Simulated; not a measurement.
Basis-set extrapolation for C$_{3}$H$_{6}$FN (`CCC(=N)F`) (PBE0-D4/def2-TZVP geometry, frozen core). Multiplicity 1, RHF reference.

```json
{"": "HF", "def2-TZVPP": "-271.094680", "def2-QZVPP": "-271.106766"}
{"": "MP2 correlation", "def2-TZVPP": "-0.955055", "def2-QZVPP": "-1.025514"}
{"": "CCSD(T) correlation", "def2-TZVPP": "-1.025503", "def2-QZVPP": "not run"}
```

Energies in hartree. Use E(X) = E(∞) + A·exp(−7.88·√X) for Hartree–Fock and E(X) = E(∞) + B·X^(−2.97) for correlation, with X = 3 and 4, and add CCSD(T) minus MP2 of the smaller set to the MP2 limit.

Problem. What is the CCSD(T) energy at the basis-set limit?

Solution. HF limit: -271.106766 + (-0.012086) × 0.13774 = -271.10843. MP2 limit: -1.025514 + (-0.070459) × 0.74074 = -1.07771. Higher-order term: -1.025503 − (-0.955055) = -0.07045. Total: -272.25659 hartree, 85.6 kcal/mol below CCSD(T)/def2-TZVPP.

Wall-clock times of runs on this molecule (11 atoms): PBE0-D4/def2-TZVPP single point, 2.1 s; CCSD(T)/def2-TZVPP single point, 2.3 min. They ran on 4 threads of Arm Neoverse V1. The hosts were shared, so the times are rough. The program was a development build.
